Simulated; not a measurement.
Geometry (Å), basis def2-TZVPD:
```xyz
5

Si     0.00000     0.00000     0.00000
Cl     1.15094     1.17922     1.18989
Cl    -1.17037    -1.19282     1.15692
Cl     1.19577    -1.15393    -1.17031
Cl    -1.17634     1.16753    -1.17649
```

Output of a run of the program:

```
WARN dft: RAYON_NUM_THREADS=4 ignored (pool sized by the plan → 4); use --threads N
Functional definition: wB97M-V
integrals: 0.33 GiB planned
1404 factors; their error is unknown
integrals: 0.37 GiB planned
290 factors; integrals over basis functions are off by at most 2.7e-5 eV
mean field: 3.58 GiB planned
mean field evaluation 1: about -57964.7747 eV, gradient 1.1e1 eV
mean field evaluation 2: about -57965.0790 eV, gradient 1.0e1 eV
mean field evaluation 4: about -57965.5164 eV, gradient 5.5e-1 eV
mean field evaluation 8: about -57965.5467 eV, gradient 2.4e-1 eV
mean field evaluation 16: about -57965.6415 eV, gradient 2.0e-2 eV
mean field evaluation 32: about -57965.6415 eV, gradient 5.8e-5 eV
mean field evaluation 64: about -57965.3842 eV, gradient 4.6e0 eV
mean field -57965.64150762 eV, -2130.1980348822 hartree, gradient 2.1e-6 eV, S^2 2.008224; 3 other end points of the search recorded, 0 dependent functions left out
reference -57965.64156104 eV, -2130.1980368452 hartree; 42, 40 occupied and 185, 187 virtual orbitals, 1404 factors
Total energy: -57965.64156104 eV, -2130.1980368452 hartree
```

Problem. Write an input that produces this run.

Solution. One answer among several that fit: 
Input:
```yaml
crystal:
  periodic: [false, false, false]
  atoms:
    - {symbol: Si, position_ang: [0.00000000, 0.00000000, 0.00000000]}
    - {symbol: Cl, position_ang: [1.15093841, 1.17921709, 1.18988796]}
    - {symbol: Cl, position_ang: [-1.17036909, -1.19282125, 1.15691797]}
    - {symbol: Cl, position_ang: [1.19576949, -1.15392888, -1.17031150]}
    - {symbol: Cl, position_ang: [-1.17633881, 1.16753303, -1.17649443]}
basis:
  gaussian:
    orbitals: def2-TZVPD
hamiltonian:
  xc: {name: wB97M-V}
magnetization: {spin_polarized: true, initial_magnetization: 2}
```
